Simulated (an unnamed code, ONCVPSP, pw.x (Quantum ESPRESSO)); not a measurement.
## From atom to crystal: ONCV potential for Ge (Z = 32)

* Element: germanium (Ge)
* Generator: ONCVPSP 4.0.1.1 (patched build)
* Type: optimised norm-conserving Vanderbilt (ONCV)
* Functional: PBE
* Relativity: scalar-relativistic
* Frozen core: [Ar] 3d10
* Valence charge: 4
* Reference configuration: 4s1 4p3
* Partial waves: 4s: rc 1.80 bohr, ncon 3, nbas 5, qcut 4.3 1/bohr, 3 projectors, debl 3.4 Ha; 4p: rc 1.95 bohr, ncon 3, nbas 8, qcut 5.1 1/bohr, 2 projectors, debl 3.2 Ha
* Local potential: polynomial inside 1.60 bohr (lpopt 2, dvloc0 0 Ha)
* Core correction: Teter function, fcfact 4.75, rcfact 1.05

Crystal test: diamond Ge in pw.x 7.5, no spin, 8³ k-points, Fermi–Dirac smearing 0.01 Ry, cutoffs 50/200 Ry. The reference is all-electron LAPW (unnamed code) with the same functional, mesh and smearing; V0 and B0 come from Birch–Murnaghan fits to the pressures at five volumes. Errors are pseudo minus all-electron; Δ is the rms difference of the E(V) curves that follow from these fits, minima aligned, over ±6 % about the mean V0. Mesh and smearing are coarse, so the numbers serve the comparison and aren't converged zero-temperature values; the lattice is a test structure that the element need not adopt.

All-electron: a0 = 5.765 Å (V0 = 23.95 Å³/atom), B0 = 57.6 GPa.

Problem. How far does the potential miss the all-electron equation of state?

Solution. mean pressure error (GPa): -5.77. The pressure does not cross zero within the volumes sampled, so no fit is given. This is a poor potential for the solid. 

| V (Å³/atom) | P all-electron (GPa) | P pseudo (GPa) |
| --- | --- | --- |
| 22.753 | 3.34 | -3.37 |
| 23.352 | 1.55 | -4.65 |
| 23.951 | 0.00 | -5.71 |
| 24.550 | -1.34 | -6.63 |
| 25.149 | -2.50 | -7.42 |

Problem. At the middle volume, how do free energy and pressure move when the wave cutoff is lowered (ecutrho kept at four times it)?

Solution.

```json
{"cutoff (Ry)": "22", "shift of F (meV/atom)": "+8.0", "shift of P (GPa)": "-0.12"}
{"cutoff (Ry)": "30", "shift of F (meV/atom)": "+3.2", "shift of P (GPa)": "-0.08"}
{"cutoff (Ry)": "40", "shift of F (meV/atom)": "+0.3", "shift of P (GPa)": "+0.01"}
```

Input at the middle volume:

```
&control
  calculation='scf', prefix='x', pseudo_dir='./', outdir='./tmp', tstress=.true., disk_io='low'
/
&system
  ibrav=0, nat=2, ntyp=1, ecutwfc=50, ecutrho=200, nbnd=11,
  occupations='smearing', smearing='fd', degauss=0.01
/
&electrons
  conv_thr=1e-09, mixing_beta=0.4, electron_maxstep=70
/
ATOMIC_SPECIES
Ge 1.0 Ge.UPF
CELL_PARAMETERS angstrom
  0.00000000 2.88253474 2.88253474
  2.88253474 0.00000000 2.88253474
  2.88253474 2.88253474 0.00000000
ATOMIC_POSITIONS crystal
Ge 0.0000 0.0000 0.0000
Ge 0.2500 0.2500 0.2500
K_POINTS automatic
8 8 8 0 0 0
```

```bash
pw.x < Ge.scf.in > Ge.scf.out
```

Lines of the output:

```
Message from routine setup:
     using ibrav=0 with symmetry is DISCOURAGED, use correct ibrav instead
     lattice parameter (alat)  =       7.7035  a.u.
     unit-cell volume          =     323.2587 (a.u.)^3
     number of electrons       =         8.00
     number of Kohn-Sham states=           11
     kinetic-energy cutoff     =      50.0000  Ry
     charge density cutoff     =     200.0000  Ry
     scf convergence threshold =      1.0E-09
     Exchange-correlation= PBE
     number of k points=    29  Fermi-Dirac smearing, width (Ry)=  0.0100
     iteration #  1     ecut=    50.00 Ry     beta= 0.40
     total energy              =     -17.16765153 Ry
     estimated scf accuracy    <       0.09723578 Ry
     iteration #  2     ecut=    50.00 Ry     beta= 0.40
     total energy              =     -17.16118805 Ry
     estimated scf accuracy    <       0.02353315 Ry
     iteration #  3     ecut=    50.00 Ry     beta= 0.40
     total energy              =     -17.16317974 Ry
     estimated scf accuracy    <       0.00011881 Ry
     iteration #  4     ecut=    50.00 Ry     beta= 0.40
     c_bands:  1 eigenvalues not converged
     c_bands:  1 eigenvalues not converged
     total energy              =     -17.16321638 Ry
     estimated scf accuracy    <       0.00000505 Ry
     iteration #  5     ecut=    50.00 Ry     beta= 0.40
     total energy              =     -17.16321688 Ry
     estimated scf accuracy    <       0.00000018 Ry
     iteration #  6     ecut=    50.00 Ry     beta= 0.40
     total energy              =     -17.16321690 Ry
     estimated scf accuracy    <       0.00000006 Ry
     iteration #  7     ecut=    50.00 Ry     beta= 0.40
     the Fermi energy is     4.9456 ev
!    total energy              =     -17.16321691 Ry
     estimated scf accuracy    <          2.8E-10 Ry
     smearing contrib. (-TS)   =      -0.00089563 Ry
     The total energy is F=E-TS. E is the sum of the following terms:
     one-electron contribution =       3.64368811 Ry
     hartree contribution      =       1.23012818 Ry
     xc contribution           =      -6.21355903 Ry
     ewald contribution        =     -15.82257854 Ry
     convergence has been achieved in   7 iterations
          total   stress  (Ry/bohr**3)                   (kbar)     P=      -57.14
```

The run at the middle volume (29 k-points, 7 iterations) took about 8 s on one core of a shared host (Neoverse-V1, 32 threads, 247 GiB, load 22).
